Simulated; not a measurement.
Anti-La2O3-type Mg₃Sb₂

Method: rVV10 (PAW).

Numerical settings: plane-wave cutoff 520 eV, 12×12×6 k mesh (along the axes of the cell as run), Fermi–Dirac smearing 0.01 eV, scalar-relativistic PAW data made under PBE.

Cell (relaxed at this level):

Mg₃Sb₂ has the trigonal space group P-3m1 (No. 164), Pearson symbol hP5. Cell: a = b = 4.605 Å, c = 7.336 Å, α = β = 90.00°, γ = 120.00°. Mg1 on 1a sees 6 Sb at 3.137 Å (octahedral). Mg2 on 2d is surrounded by 4 Sb at 2.856–2.963 Å (tetrahedral). Sb on 2d sees 4 Mg at 2.856–2.963 Å and 3 Mg at 3.137 Å. (Neighbours: up to the widest gap in distance over summed covalent radii, below 1.35, at either atom; cation-cation and far metal-metal contacts left out.)

- bulk modulus B0 = 40.3 GPa
- band gap = 0.06 eV
- smallest direct gap on the k points sampled = 0.94 eV
- pressure derivative B′ of the bulk modulus = 4.4

Note: the bulk modulus comes from volumes at which shape and atoms were relaxed.

Spin–orbit coupling is not included; it can close the smallest gap of 0.06 eV.

It cost around 14 core-minutes (rough) of CPU time.
